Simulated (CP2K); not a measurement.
# NF3 (nitrogen trifluoride) at PBE-D3(0)/SZV-GTH (core potential, ngrids 5)

What is the energy difference between two shapes of NF3 (nitrogen trifluoride) at PBE-D3(0)/SZV-GTH (core potential, ngrids 5)? 

The results are computed with CP2K 2026.2.

2 further runs of the same task are left out: 1 that didn't finish, 1 set aside as unsound or not needed.

## (1) The molecule

NF3: 4 atoms, total charge 0, spin state singlet. As SMILES, `FN(F)F`. Geometry: relaxed at PBE0-D4/def2-TZVP.

Bond lengths: F1–N2 1.360 Å, N2–F3 1.360 Å, N2–F4 1.360 Å. Angles: F1–N2–F3 102.1°, F1–N2–F4 102.1°, F3–N2–F4 102.1°.

## (2) Energy and gradient at PBE-D3(0)/SZV-GTH (core potential, ngrids 5)

Contents of molecule.inp:

```
&GLOBAL
 PROJECT_NAME molecule
 RUN_TYPE ENERGY_FORCE
 PRINT_LEVEL MEDIUM
&END GLOBAL
&FORCE_EVAL
 METHOD QS
 &DFT
  BASIS_SET_FILE_NAME GTH_BASIS_SETS
  POTENTIAL_FILE_NAME GTH_POTENTIALS
  CHARGE 0
  MULTIPLICITY 1
  &QS
   METHOD GAPW_XC
   EPS_DEFAULT 1.0E-10
  &END QS
  &MGRID
   CUTOFF 250
   REL_CUTOFF 60
   NGRIDS 5
  &END MGRID
  &POISSON
   PERIODIC NONE
   POISSON_SOLVER MULTIPOLE
  &END POISSON
  &SCF
   SCF_GUESS ATOMIC
   EPS_SCF 1.0E-07
   MAX_SCF 40
   &OT ON
    MINIMIZER DIIS
    PRECONDITIONER FULL_SINGLE_INVERSE
   &END OT
   &OUTER_SCF
    EPS_SCF 1.0E-07
    MAX_SCF 5
   &END OUTER_SCF
  &END SCF
  &XC
   &XC_FUNCTIONAL PBE
   &END XC_FUNCTIONAL
   &VDW_POTENTIAL
    POTENTIAL_TYPE PAIR_POTENTIAL
    &PAIR_POTENTIAL
     TYPE DFTD3
     PARAMETER_FILE_NAME dftd3.dat
     REFERENCE_FUNCTIONAL PBE
     R_CUTOFF 15
    &END PAIR_POTENTIAL
   &END VDW_POTENTIAL
  &END XC
  &PRINT
   &MOMENTS
    PERIODIC F
    REFERENCE COM
    MAX_MOMENT 1
   &END MOMENTS
   &MO_CUBES
    NLUMO 5
    NHOMO -1
    WRITE_CUBE F
   &END MO_CUBES
   &HIRSHFELD OFF
   &END HIRSHFELD
  &END PRINT
 &END DFT
 &SUBSYS
  &CELL
   ABC [angstrom] 8.3 9.1 8.6
   PERIODIC NONE
  &END CELL
  &COORD
   F      0.614010     0.000340     1.066930
   N      0.353420    -0.074150    -0.266250
   F     -0.636280    -1.006490    -0.312240
   F     -0.331150     1.080310    -0.488440
  &END COORD
  &TOPOLOGY
   &CENTER_COORDINATES
   &END CENTER_COORDINATES
  &END TOPOLOGY
  &KIND F
   BASIS_SET SZV-GTH-q7
   POTENTIAL GTH-PBE-q7
  &END KIND
  &KIND N
   BASIS_SET SZV-GTH-q5
   POTENTIAL GTH-PBE-q5
  &END KIND
 &END SUBSYS
 &PRINT
  &FORCES ON
  &END FORCES
 &END PRINT
&END FORCE_EVAL
```

Command:

```bash
$ OMP_NUM_THREADS=1 cp2k.psmp -i molecule.inp -o molecule.out
```

The log of the run (excerpt; [...] marks lines left out):

```text
CP2K| version string:                                       CP2K version 2026.2
[...]
 GLOBAL| Method name                                                        CP2K
[...]
 GLOBAL| Run type                                                   ENERGY_FORCE
[...]
 DFT| Spin restricted Kohn-Sham (RKS) calculation                            RKS
 DFT| Multiplicity                                                             1
[...]
 DFT| Charge                                                                   0
[...]
 FUNCTIONAL| PBE:
[...]
 QS| Method:                                                             GAPW_XC
[...]
 QS| Density cutoff [a.u.]:                                                125.0
[...]
 QS| Relative density cutoff [a.u.]:                                        30.0
[...]
                             - Atoms:                                          4
[...]
                             - Spherical basis functions:                     16
[...]
 Number of electrons:                                                         26
[...]
     1 OT DIIS     0.80E-01    0.3     0.30200389       -81.0020947753 -8.10E+01
[...]
    33 OT DIIS     0.80E-01    0.4     0.00000007       -82.1806718258 -5.68E-14
  *** SCF run converged in    33 steps ***
[...]
  Overlap energy of the core charge distribution:               0.00000000002097
  Self energy of the core charge distribution:               -217.78791700683394
  Core Hamiltonian energy:                                     61.08631021675281
  Hartree energy:                                              90.78582297739288
  Exchange-correlation energy:                                -15.48659825921468
  Dispersion energy:                                           -0.00019379401558
[...]
                     Mulliken Population Analysis
 #  Atom  Element  Kind  Atomic population                           Net charge
       1     F        1          7.113928                             -0.113928
       2     N        2          4.658545                              0.341455
       3     F        1          7.113696                             -0.113696
       4     F        1          7.113830                             -0.113830
 # Total charge                             26.000000                  0.000000
[...]
  Dipole moment [Debye]
    X= -0.3707318E+00 Y=  0.7703182E-01 Z=  0.2784120E+00  Total=      0.4699885
[...]
 HOMO - LUMO gap [eV] :    6.693022
[...]
 ENERGY| Total FORCE_EVAL ( QS ) energy [hartree]            -82.180671825761024
 FORCES| Atomic forces [hartree/bohr]
 FORCES|   Atom     x               y               z               |f|
 FORCES|      1  5.40348720E-02  1.29701993E-03  2.02847644E-01   2.09925263E-01
 FORCES|      2  2.08816276E-01 -4.38142918E-02 -1.57321810E-01   2.65092590E-01
 FORCES|      3 -1.58843921E-01 -1.62251996E-01 -3.71793862E-02   2.30085655E-01
 FORCES|      4 -1.14190990E-01  1.93804494E-01 -1.83463862E-02   2.25690837E-01
 FORCES| Sum    -1.01837629E-02 -1.09647744E-02 -9.99993814E-03
 FORCES| Total atomic force                                       1.79981684E-02
[...]
```

It took 14 s on 1 thread of Arm Neoverse V1, shared host; peak memory 0.37 GiB.

## (3) The distorted shape

Contents of mol.inp:

```
&GLOBAL
  PROJECT mol
  RUN_TYPE ENERGY_FORCE
  PRINT_LEVEL MEDIUM
&END GLOBAL
&FORCE_EVAL
  METHOD Quickstep
  &DFT
    BASIS_SET_FILE_NAME GTH_BASIS_SETS
    POTENTIAL_FILE_NAME GTH_POTENTIALS
    CHARGE 0
    MULTIPLICITY 1
    &QS
      METHOD GAPW_XC
      EPS_DEFAULT 1.0E-10
    &END QS
    &MGRID
      CUTOFF 250
      REL_CUTOFF 60
      NGRIDS 5
    &END MGRID
    ! no periodic images
    &POISSON
      PERIODIC NONE
      POISSON_SOLVER MULTIPOLE
    &END POISSON
    &SCF
      SCF_GUESS ATOMIC
      EPS_SCF 1.0E-07
      MAX_SCF 40
      &OT ON
        MINIMIZER DIIS
        PRECONDITIONER FULL_SINGLE_INVERSE
      &END OT
      &OUTER_SCF
        EPS_SCF 1.0E-07
        MAX_SCF 5
      &END OUTER_SCF
    &END SCF
    &XC
      &XC_FUNCTIONAL PBE
      &END XC_FUNCTIONAL
      &VDW_POTENTIAL
        POTENTIAL_TYPE PAIR_POTENTIAL
        &PAIR_POTENTIAL
          TYPE DFTD3
          PARAMETER_FILE_NAME dftd3.dat
          REFERENCE_FUNCTIONAL PBE
          R_CUTOFF 15
        &END PAIR_POTENTIAL
      &END VDW_POTENTIAL
    &END XC
    &PRINT
      &MOMENTS
        PERIODIC F
        REFERENCE COM
        MAX_MOMENT 1
      &END MOMENTS
      &MO_CUBES
        NLUMO 5
        NHOMO -1
        WRITE_CUBE F
      &END MO_CUBES
      &HIRSHFELD OFF
      &END HIRSHFELD
    &END PRINT
  &END DFT
  ! structure
  &SUBSYS
    ! box in angstrom
    &CELL
      ABC [angstrom] 8.3 9.1 8.6
      PERIODIC NONE
    &END CELL
    &COORD
      F      0.638854    -0.036764     1.080340
      N      0.344548    -0.029132    -0.284558
      F     -0.649952    -0.996891    -0.331705
      F     -0.295155     1.105576    -0.540108
    &END COORD
    &TOPOLOGY
      &CENTER_COORDINATES
      &END CENTER_COORDINATES
    &END TOPOLOGY
    &KIND F
      BASIS_SET SZV-GTH-q7
      POTENTIAL GTH-PBE-q7
    &END KIND
    &KIND N
      BASIS_SET SZV-GTH-q5
      POTENTIAL GTH-PBE-q5
    &END KIND
  &END SUBSYS
  ! extra output
  &PRINT
    &FORCES ON
    &END FORCES
  &END PRINT
&END FORCE_EVAL
```

Command:

```bash
$ OMP_NUM_THREADS=1 cp2k.psmp -i mol.inp > mol.out 2>&1
```

The log of the run (excerpt; [...] marks lines left out):

```text
CP2K| version string:                                       CP2K version 2026.2
[...]
 GLOBAL| Method name                                                        CP2K
[...]
 GLOBAL| Run type                                                   ENERGY_FORCE
[...]
 DFT| Spin restricted Kohn-Sham (RKS) calculation                            RKS
 DFT| Multiplicity                                                             1
[...]
 DFT| Charge                                                                   0
[...]
 FUNCTIONAL| PBE:
[...]
 QS| Method:                                                             GAPW_XC
[...]
 QS| Density cutoff [a.u.]:                                                125.0
[...]
 QS| Relative density cutoff [a.u.]:                                        30.0
[...]
                             - Atoms:                                          4
[...]
                             - Spherical basis functions:                     16
[...]
 Number of electrons:                                                         26
[...]
     1 OT DIIS     0.80E-01    0.4     0.31006405       -81.0326821682 -8.10E+01
[...]
    32 OT DIIS     0.80E-01    0.4     0.00000007       -82.1900921073 -2.84E-14
  *** SCF run converged in    32 steps ***
[...]
  Overlap energy of the core charge distribution:               0.00000000002953
  Self energy of the core charge distribution:               -217.78791700683394
  Core Hamiltonian energy:                                     60.97662327834358
  Hartree energy:                                              90.86279758488737
  Exchange-correlation energy:                                -15.46626689018250
  Dispersion energy:                                           -0.00022331916841
[...]
 HOMO - LUMO gap [eV] :    5.888370
[...]
 ENERGY| Total FORCE_EVAL ( QS ) energy [hartree]            -82.190092107323281
 FORCES| Atomic forces [hartree/bohr]
 FORCES|   Atom     x               y               z               |f|
 FORCES|      1  5.64560560E-02  1.69985440E-02  1.80367533E-01   1.89759541E-01
 FORCES|      2  2.15736336E-01 -1.04151876E-01 -1.12663957E-01   2.64731840E-01
 FORCES|      3 -1.45070203E-01 -1.30708013E-01 -3.70888112E-02   1.98759977E-01
 FORCES|      4 -1.06968081E-01  2.23667817E-01 -6.25480066E-02   2.55698486E-01
 FORCES| Sum     2.01541074E-02  5.80647141E-03 -3.19332423E-02
 FORCES| Total atomic force                                       3.82051713E-02
[...]
```

Wall time 14 s (1 thread of Arm Neoverse V1, shared host); peak memory 0.37 GiB.

## (4) Summary of results

At PBE-D3(0)/SZV-GTH (core potential, ngrids 5):

| quantity | value |
| --- | --- |
| first shape: total energy | -82.18067 Eh |
| first shape: dipole moment | 0.47 D |
| first shape: HOMO energy | -9.35 eV |
| first shape: LUMO energy | -2.65 eV |
| first shape: HOMO–LUMO gap | 6.69 eV |
| first shape: dispersion energy | -0.51 kJ/mol |
| first shape: largest force on an atom | 13.632 eV/Å |
| distorted shape: total energy | -82.19009 Eh |
| distorted shape: dipole moment | 0.56 D |
| distorted shape: HOMO energy | -9.20 eV |
| distorted shape: LUMO energy | -3.31 eV |
| distorted shape: HOMO–LUMO gap | 5.89 eV |
| distorted shape: dispersion energy | -0.59 kJ/mol |
| energy change with the atoms displaced | -0.256 eV |

With the atoms displaced the energy falls by 0.26 eV (5.9 kcal/mol). The first shape isn't relaxed at this level, so the change isn't measured from a minimum. The minimal basis adds a large error of its own. The largest force (first shape) is 13.63 eV/Å: too large for a shape near rest; a basis without polarisation functions on a geometry from another level can give that.
